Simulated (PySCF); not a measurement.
Chloroketene, C2HClO.
Numbering: `[O:1]=[C:2]=[CH:3][Cl:4]` (hydrogens: H5 on C3)

The same species was optimised twice, with GFN2-xTB and with PBE0-D3(BJ)/def2-SVP (PySCF), and the same property calculations (PySCF, gas phase) were run on both structures.

```csv
coordinate,GFN2-xTB,PBE0-D3(BJ)/def2-SVP,change
C2=C3 (Å),1.296,1.321,+0.025
C3–Cl4 (Å),1.746,1.728,-0.018
C3–H5 (Å),1.073,1.090,+0.017
O1=C2 (Å),1.160,1.160,0.000
C2–C3–H5 (°),123.7,120.1,-3.6
Cl4–C3–H5 (°),116.0,119.0,+3.0
C2–C3–Cl4 (°),120.3,120.9,+0.6
O1–C2–C3 (°),179.6,179.4,-0.2
```

Rotational constants: A = 36734, B = 3004, C = 2777 MHz (GFN2-xTB) against A = 37354, B = 2972, C = 2753 MHz (PBE0-D3(BJ)/def2-SVP). Point groups within 0.08 Å: Cs and Cs.

On the GFN2-xTB structure: HOMO (eV) -7.12 [PBE0/pcSseg-1]; LUMO (eV) -2.25 [PBE0/pcSseg-1]; dipole (D) 1.27 [PBE0/pcSseg-1]; GIAO shielding of O1 (ppm) -113.1 [PBE0/pcSseg-1]; GIAO shielding of C2 (ppm) -27.8 [PBE0/pcSseg-1]; GIAO shielding of C3 (ppm) 139.3 [PBE0/pcSseg-1]; GIAO shielding of Cl4 (ppm) 963.9 [PBE0/pcSseg-1].

Question: What do these properties become on the PBE0-D3(BJ)/def2-SVP structure?

Answer: 
```
                                    property          level  on GFN2-xTB  on PBE0-D3(BJ)/def2-SVP  change
                                   HOMO (eV)  PBE0/pcSseg-1        -7.12                    -7.01   +0.11
                                   LUMO (eV)  PBE0/pcSseg-1        -2.25                    -2.14   +0.11
                                  dipole (D)  PBE0/pcSseg-1         1.27                     1.21   -0.06
energy, GFN2-xTB geometry as zero (kcal/mol)  PBE0/pcSseg-1          0.0                     -0.3    -0.3
                  GIAO shielding of O1 (ppm)  PBE0/pcSseg-1       -113.1                   -114.3    -1.2
                  GIAO shielding of C2 (ppm)  PBE0/pcSseg-1        -27.8                    -30.7    -2.9
                  GIAO shielding of C3 (ppm)  PBE0/pcSseg-1        139.3                    141.3    +2.0
                 GIAO shielding of Cl4 (ppm)  PBE0/pcSseg-1        963.9                    975.2   +11.3
```

The heavy atoms differ by 0.014 Å rms after alignment. Among all bonds C2=C3 changes most (+0.025 Å). Changes are differences of the printed values. Neither structure is proved a minimum here.

Wall time of the runs with 5 atoms in the input: PBE0/pcSseg-1 NMR shielding (2 runs), 3.1 to 3.2 s each; PBE0-D3(BJ)/def2-SVP geometry optimisation, 7.4 s. They ran on one thread (processor not recorded). Each time covers all that its run computed.
